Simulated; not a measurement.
# How the surface energy of the (100) face of fcc Cu moves with the method

No measured value is used here.

| level (code) | value (J/m²) |
|---|---|
| LDA | 2.02 |
| PBE | (withheld) |
| PBEsol | 1.84 |

Problem. Fill in the missing entries.

Solution. 
- PBE, value (J/m²): 1.48

Computed faces are unreconstructed. Each level is taken at its own relaxed cell. The program's density-functional and Hartree–Fock values are scalar-relativistic unless marked +SOC, with PAW data made under PBE.
